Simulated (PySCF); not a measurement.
Fumaronitrile, `N#C/C=C/C#N`. Theory: PBE0-D3(BJ)/def2-SVP geometry optimisation, gas phase in PySCF 2.14.0.

```
atom  x, y, z in Å
N1    -2.9278    0.1177    0.5488
C2    -1.8103   -0.1370    0.3741
C3    -0.4433   -0.4724    0.1604
C4     0.4775    0.4492   -0.1815
C5     1.8449    0.1156   -0.3951
N6     2.9634   -0.1355   -0.5695
H7    -0.1671   -1.5239    0.2866
H8     0.2008    1.5006   -0.3075
```

Q: What is the longest distance between nuclei?

A: N1···N6, 6.00 Å; the next longest distance is 4.87 Å.

Q: Work out the bond lengths N1≡C2, C2–C3, C3=C4, C3–H7, C4–C5, C4–H8, C5≡N6 in bohr.

A: For N1≡C2 the difference vector is (1.1175, -0.2547, -0.1747) Å, of length 1.1594 Å. 1 bohr = 0.529177 Å. N1≡C2 2.191; C2–C3 2.690; C3=C4 2.545; C3–H7 2.068; C4–C5 2.690; C4–H8 2.068; C5≡N6 2.191 bohr.

Q: How far apart are these pairs, which share no bond: N1···C4, C2···H8, C4···H7, C5···H8, H7···H8?

A: N1···C4 3.498 Å (3 bonds apart); C2···H8 2.682 Å (3 bonds apart); C4···H7 2.128 Å (2 bonds apart); C5···H8 2.152 Å (2 bonds apart); H7···H8 3.104 Å (3 bonds apart).

Q: Where is the centre of mass (commonest isotopes), and what is the radius of gyration?

A: Mass 78.022 u; centre at (0.017, -0.010, -0.010) Å; Rg = √(Σ m r²/M) = 2.124 Å. As Ia + Ib + Ic = 2 Σ m r², the three principal moments sum to 704.1 u·Å².

Q: What are the angles C2–C3–C4, C4–C3–H7, C3–C4–C5, C4–C5–N6?

A: From the scalar product of the two bond vectors; for C2–C3–C4 it is -1.0227 Å² over 1.4237 × 1.3469 Å², cos θ = -0.5333. C2–C3–C4 122.2°; C4–C3–H7 120.9°; C3–C4–C5 122.3°; C4–C5–N6 179.0°.

Q: What is the repulsion energy of the bare nuclei, Σ ZA·ZB/RAB?

A: 162.08 Eh over 28 pairs, with full nuclear charges and distances in bohr; the largest single term is 19.17 Eh (N1 with C2, or a pair equal to it).

Q: How far are the heavy atoms from their best plane (unweighted least squares)?

A: 0.001 Å rms; none is more than 0.001 Å off.

Q: Write the matrix of distances between heavy atoms (Å, lower triangle).

A: 
```
N1    0.000
C2    1.159  0.000
C3    2.583  1.424  0.000
C4    3.498  2.426  1.347  0.000
C5    4.865  3.744  2.427  1.424  0.000
N6    6.002  4.866  3.500  2.583  1.160  0.000
```

The point group is C2h within 0.08 Å; differences among equivalent distances and angles are scatter left by the optimiser. No frequency check.

The PBE0-D3(BJ)/def2-SVP geometry optimisation behind this (8 atoms in its input) took 32 s of wall time on one thread of Intel Xeon Platinum 8259CL, with a peak memory of 0.37 GiB. The host was shared, so the time is rough.
